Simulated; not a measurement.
A run for the program: R-CCSD(T)/aug-cc-pVDZ on CHN (SMILES C#N) with ghost functions.

Input:
```yaml
crystal:
  periodic: [false, false, false]
  atoms:
    - {symbol: C, position_ang: [-0.27946973, 0.07920043, 3.55475453]}
    - {symbol: N, position_ang: [-0.13931848, 0.06158102, 2.41914447]}
    - {symbol: H, position_ang: [-0.41119463, 0.09573328, 4.61361785]}
basis:
  gaussian:
    orbitals: aug-cc-pVDZ
    ghost_atoms:
      - {symbol: O, position_ang: [-0.14302315, 0.06523241, -0.65726024]}
      - {symbol: H, position_ang: [0.79134065, -0.06066031, -0.84779530]}
      - {symbol: H, position_ang: [-0.20066002, 0.07223200, 0.30790929]}
magnetization: {spin_polarized: false}
correlation: {method: ccsd_t, electrons: outside_noble_gas}
scf: {lower_state_search: off}
```

The head of its log:

```
WARN dft: RAYON_NUM_THREADS=1 ignored (pool sized by the plan → 1); use --threads N
Functional definition: HF
these checks for a lower state are left out or cut short: stability, starts, cluster_reference, orbital_swaps, neighbouring_geometries, increment
integrals: 0.10 GiB planned
851 factors; integrals over basis functions are off by at most 1.5e-3 eV
mean field: 0.14 GiB planned
mean field evaluation 1: about -2525.6930 eV, gradient 2.8e1 eV
mean field evaluation 2: about -2525.6958 eV, gradient 2.8e1 eV
mean field evaluation 4: about -2527.5957 eV, gradient 2.6e0 eV
mean field evaluation 8: about -2527.6254 eV, gradient 1.3e-4 eV
mean field -2527.62537716 eV, -92.8885193247 hartree, gradient 1.1e-6 eV, S^2 0.000000; 0 other end points of the search recorded, 0 dependent functions left out
2 core orbitals not correlated
reference -2527.62537716 eV, -92.8885193247 hartree; 5, 5 occupied and 89, 89 virtual orbitals, 851 factors
```

What total energy does the run end on?

-93.2033 hartree (reference determinant -92.8885, T1 diagnostic 0.014).
